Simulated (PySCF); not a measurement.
# C2H4 (ethylene): levels of theory compared

Aim: a comparison of 6 runs (B2PLYP/STO-6G, M06-2X/STO-6G, BCCD(T)/STO-6G, CCSDTQ/STO-6G, NEVPT2(2,2)/STO-6G, QCISD(T)/STO-6G) of C2H4 (ethylene). The job is set up through a Python script.

The results are computed with PySCF 2.14.0.

6 further runs of the same task are left out: 6 set aside as unsound or not needed.

## (1) The system as given

C2H4: 6 atoms, total charge 0, spin state singlet. SMILES: `C=C`. The coordinates come from a GFN2-xTB relaxation.

Bond lengths: C1–C2 1.316 Å, C1–H3 1.078 Å, C1–H4 1.078 Å, C2–H5 1.078 Å, C2–H6 1.078 Å. Angles: C1–C2–H5 122.0°, C1–C2–H6 122.0°, C2–C1–H3 122.0°, C2–C1–H4 122.0°, H5–C2–H6 116.0°, H3–C1–H4 116.0°.

## (2) The energy at B2PLYP/STO-6G (run 1)

Contents of input.py:

```python
# C=C
from pyscf import gto, dft, mp

system = gto.M(
    atom='''
C     -0.164179    -1.203359    -0.268757
C      0.163745     1.203226     0.268643
H      0.058922    -2.662643     1.134592
H     -0.673196    -1.832751    -2.137715
H     -0.055274     2.662775    -1.135007
H      0.669984     1.832751     2.138263
''',
    charge=0,
    max_memory=1860,
    unit='bohr',
    basis='sto-6g',
    spin=0,
    verbose=4,
)

mf = dft.RKS(system, xc='0.53*HF + 0.47*B88, 0.73*LYP')
mf.grids.level = 5
mf.conv_tol = 1e-10
mf.kernel()
if not mf.converged:
    mf = mf.newton().run(mf.mo_coeff, mf.mo_occ)

pt = mp.MP2(mf, frozen=2).run()
e_final = mf.e_tot + 0.27 * pt.e_corr
print('PT2 part  %.8f' % (0.27 * pt.e_corr))
print('Final energy', e_final)
```

Command:

```sh
OMP_NUM_THREADS=1 python input.py
```

Log:

```text
PySCF version 2.14.0

[... 70 lines left out ...]
converged SCF energy = -78.1940077366398
[... 1 line left out ...]
******** <class 'pyscf.mp.mp2.RMP2'> ********
nocc = 6, nmo = 12
frozen orbitals 2
E(RMP2) = -78.3479340205057  E_corr = -0.153926283865891
E(SCS-RMP2) = -78.3616651065104  E_corr = -0.167657369870528
E_corr(same-spin) = -0.0196778893483168
E_corr(oppo-spin) = -0.134248394517574
PT2 part  -0.04156010
Final energy -78.23556783328362
```

Wall time 2 s (1 thread of Arm Neoverse V2, shared host); peak memory 0.18 GiB.

## (3) A single-point energy at M06-2X/STO-6G (run 2)

Contents of job.py:

```python
from pyscf import gto, dft

mol = gto.M(
    atom=[
    ('C', (-0.086880, -0.636790, -0.142220)),
    ('C', (0.086650, 0.636720, 0.142160)),
    ('H', (0.031180, -1.409010, 0.600400)),
    ('H', (-0.356240, -0.969850, -1.131230)),
    ('H', (-0.029250, 1.409080, -0.600620)),
    ('H', (0.354540, 0.969850, 1.131520)),
],
    verbose=3,
    max_memory=1860,
    basis='sto-6g',
)

mf = dft.RKS(mol, xc='m06-2x')
mf.grids.level = 5
mf.conv_tol = 1e-10
mf.kernel()
if not mf.converged:
    mf = mf.newton().run(mf.mo_coeff, mf.mo_occ)

e_tot = mf.e_tot
print('E = %.10f Eh' % e_tot)
```

Command:

```sh
OMP_NUM_THREADS=1 python job.py
```

Log:

```text
converged SCF energy = -78.3409931005606
E = -78.3409931006 Eh
```

It took 2.7 s on 1 thread of Arm Neoverse V2, shared host; peak memory 0.18 GiB.

Runs 3 to 5 aren't shown in full; the table further down has their settings and results.

## (4) The energy at QCISD(T)/STO-6G (run 6)

Contents of input.py:

```python
from pyscf import gto, cc

system = gto.Mole()
system.atom = '''
C       -0.086880      -0.636790      -0.142220
C        0.086650       0.636720       0.142160
H        0.031180      -1.409010       0.600400
H       -0.356240      -0.969850      -1.131230
H       -0.029250       1.409080      -0.600620
H        0.354540       0.969850       1.131520
'''
system.basis = 'sto-6g'
system.spin = 0
system.max_memory = 1860
system.verbose = 3
system.build()

myscf = system.RHF()
myscf.conv_tol = 1e-10
myscf.kernel()
if not myscf.converged:
    myscf = myscf.newton().run(myscf.mo_coeff, myscf.mo_occ)

mycc = cc.QCISD(myscf, frozen=2)
mycc.kernel()
e_t = mycc.qcisd_t()
e_final = mycc.e_tot + e_t
print(f'total energy: {e_final:.8f} hartree')
```

Command:

```sh
OMP_NUM_THREADS=1 python input.py
```

Log:

```text
converged SCF energy = -77.8285630841703
E(QCISD) = -77.98786802394307  E_corr = -0.1593049397727602
QCISD(T) correction = -0.000632180971214754
total energy: -77.98850020 hartree
```

Wall time 0.64 s (1 thread of Arm Neoverse V2, shared host); peak memory 0.12 GiB.

## (5) All runs side by side

```csv
run,level,frozen core orbitals,integration grid,energy (Eh),dipole moment (D) of the reference,HOMO energy (eV),LUMO energy (eV),wall time
1,B2PLYP/STO-6G,2,5,-78.235568,0.00,-7.38,5.32,2 s
2,M06-2X/STO-6G,–,5,-78.340993,0.00,-7.63,4.68,2.7 s
3,BCCD(T)/STO-6G,2,–,-77.988495,–,–,–,0.64 s
4,CCSDTQ/STO-6G,2,–,-77.989013,0.00,-9.12,8.61,14 s
5,"NEVPT2(2,2)/STO-6G",–,–,-77.960520,0.00,-9.12,8.61,0.66 s
6,QCISD(T)/STO-6G,2,–,-77.988500,0.00,-9.12,8.61,0.64 s
```

## (6) Summary of results

| quantity | value |
| --- | --- |
| run 6: total energy | -77.98850 Eh |
| run 6: dipole moment (Hartree–Fock density) | 0.00 D |
| run 6: HOMO energy (Hartree–Fock orbitals) | -9.12 eV |
| run 6: LUMO energy (Hartree–Fock orbitals) | 8.61 eV |
| run 6: HOMO–LUMO gap (Hartree–Fock orbitals) | 17.74 eV |
| run 6: correlation energy (2 core orbitals frozen) | -159.9 mEh |
| run 6: (T) correction | -0.63 mEh |
| run 6: T1 diagnostic | 0.001 |

Totals of different functionals can't be ranked against each other. In runs 1, 2, 3, 4, 5, 6 the basis is minimal, so the values are rough. All runs together took 20 s, the longest 14 s.
